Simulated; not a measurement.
# How far each method lies from RCCSDT(Q) for H2Ge–C, triplet

Geometry: that of the H2Ge–C, singlet, kept fixed.

```yaml
atoms:
  - { symbol: Ge, position_ang: [0.0000, 0.0000, 0.2348] }
  - { symbol: C, position_ang: [0.0000, 0.0000, -1.5966] }
  - { symbol: H, position_ang: [0.0000, 1.2931, 1.0510] }
  - { symbol: H, position_ang: [0.0000, -1.2931, 1.0510] }
```

Basis cc-pVDZ. Correlated methods freeze the noble-gas cores and the filled d shells of p-block atoms, which leaves 10 electrons in 36 orbitals. Prefix R: restricted or restricted open-shell reference; prefix U: unrestricted. Active spaces: valence = (10e, 10o) chosen from the atoms' valence shells. No spin–orbit coupling is included, and no scalar relativity.

Full CI isn't at hand for all of this; RCCSDT(Q) serves as the reference, and is uncertain by about the last step of the cluster series. The frozen core follows each run's orbitals, which can shift R against U totals by a few meV for light atoms and by up to 0.1 eV past Ca.

Coupled cluster chose its determinant by trial CCSD, here up to 0.32 eV above the lowest Hartree–Fock solution of its kind, and MP2 stands on that determinant too.

The UHF ⟨S²⟩ is 2.684 and the T1 diagnostic (RCCSD) is 0.0537. The largest doubles amplitude (RCCSD) is 0.178.

```json
{"level": "RMP2", "E − E(determinant under the R cluster runs) (eV)": "-4.9927"}
{"level": "RCCSD", "E − E(determinant under the R cluster runs) (eV)": "-6.0749"}
{"level": "RCCSD(T)", "E − E(determinant under the R cluster runs) (eV)": "-6.3271"}
```

Problem. Estimate how far RCCSDT(Q) in cc-pVDZ lies from RCCSD(T). The table doesn't fix it; the size of (T) and the diagnostics are the guide.

Solution. RCCSDT(Q) in cc-pVDZ lies 74 meV below RCCSD(T), which is 29 % of the (T) step (-252 meV). T1 is raised, a doubles amplitude is large, and the rest is a large part of (T). The miss exceeds 1 kcal/mol.

The other levels:

```json
{"level": "BCCD(T)", "E − E(RCCSDT(Q)) (meV)": "80", "share of correlation (%)": "98.75", "wall time": "14 s"}
{"level": "RCCSDT", "E − E(RCCSDT(Q)) (meV)": "23", "share of correlation (%)": "99.64", "wall time": "–"}
{"level": "CASSCF (valence space)", "E − E(RCCSDT(Q)) (meV)": "3434", "share of correlation (%)": "46.35", "wall time": "–"}
{"level": "NEVPT2 (valence space)", "E − E(RCCSDT(Q)) (meV)": "838", "share of correlation (%)": "86.90", "wall time": "10 s"}
{"level": "MRCISD (valence space)", "E − E(RCCSDT(Q)) (meV)": "223", "share of correlation (%)": "96.52", "wall time": "–"}
{"level": "MRCISD+Q (valence space)", "E − E(RCCSDT(Q)) (meV)": "32", "share of correlation (%)": "99.50", "wall time": "13 s"}
{"level": "MRCISD+Q(relaxed) (valence space)", "E − E(RCCSDT(Q)) (meV)": "-19", "share of correlation (%)": "100.30", "wall time": "16 s"}
```

The correlation energy at RCCSDT(Q), counted from the determinant under the R cluster runs, is -6.401 eV. That run took 29 s on 1 thread of Intel Xeon Platinum 8488C, shared host.

Run but not shown, since their state or frozen core can't be matched to the reference's or they repeat it: RHF, UHF, UMP2, UCCSD, UCCSD(T), UCCSDT, UCCSDT(Q).

Times hold each run's SCF and search for its determinant on a shared host, so for small cases they say little of a method's own cost; they ran on 1 thread of Intel Xeon Platinum 8488C.

Natural occupations of CASSCF (valence space) about the gap: 1.981 1.967 1.967 1.799 1.002 0.998 0.202 0.045 0.022 0.018; effectively unpaired electrons, Σ n²(2−n)², 2.28.
